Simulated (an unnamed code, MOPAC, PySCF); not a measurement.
Noncovalent pair: HCl (SMILES Cl) (first 2 atoms) with HCl (SMILES Cl); geometry from B3LYP-D3(BJ)/def2-TZVP, rigid monomers moved along the line of their centres of mass till Cl1···H4 is 2.86 Å.
(charge 0, multiplicity 1):
```xyz
4

Cl    -0.16304     0.37939    -0.10163
H      0.96354    -0.22873    -0.19615
Cl     0.42894     0.11490     3.96917
H      0.05590     0.30024     2.75031
```

Monomers are frozen at their geometry in the pair; levels with a basis set take the counterpoise correction. Rows marked so take none.

Rows in LANL2DZ carry no dispersion term and start afresh at each structure. LANL2DZ brings its own core potentials from Na on. The state that PM3 reach isn't checked.

Codes used: unnamed code (Gaussian basis) for Hartree–Fock, density functionals and correlated methods; MOPAC for PM3 (differences of heats of formation); PySCF for LANL2DZ rows. Each number belongs to the level named beside it.

**Question.** Predict the interaction energy from PM3.

**Answer.** -4 kJ/mol

The unnamed code is an electronic-structure program.
